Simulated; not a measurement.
C₅, relaxed as a singlet with RKS PBE-D4/def2-SVP, starting from the GFN1-xTB geometry. Force threshold 0.02 eV/Å.

The restricted singlet is unstable towards broken spin symmetry in Hartree–Fock (as tested in another run); at PBE-D4/def2-SVP this wasn't settled. Another isomer (singlet) lies 2.21 eV lower at PBE0-D4/def2-TZVP; other spin states weren't run for this one.

Start:

```tsv
atom	x (Å)	y (Å)	z (Å)
C1	-0.686	0.701	-0.214
C2	0.288	0.487	0.829
C3	1.111	-0.541	0.906
C4	0.181	-0.545	-0.281
C5	-0.895	-0.102	-1.240
```

(1) Estimate the energy that the relaxation releases and the steps that it takes.

(2) Does the start keep its bonding and symmetry?

(3) Predict the relaxed structure.

## Answers

(1) 0.38 eV, in 6 steps; 2.6 s on 4 threads of Arm Neoverse V2 on a shared host. No frequencies were taken in this run, so the end may be a saddle point.

(2) By distances, no bond broke or formed. The bond that changes most is C4–C5, from 1.51 to 1.61 Å (atoms count from 1). Point group C2v at the start, C2v at the end, both within 0.05 Å.

(3) 
```csv
atom,x (Å),y (Å),z (Å)
C1,-0.674,0.677,-0.221
C2,0.292,0.465,0.812
C3,1.183,-0.552,0.989
C4,0.171,-0.510,-0.265
C5,-0.972,-0.080,-1.316
```
Bond lengths: 7 × C–C 1.36 to 1.61 Å.
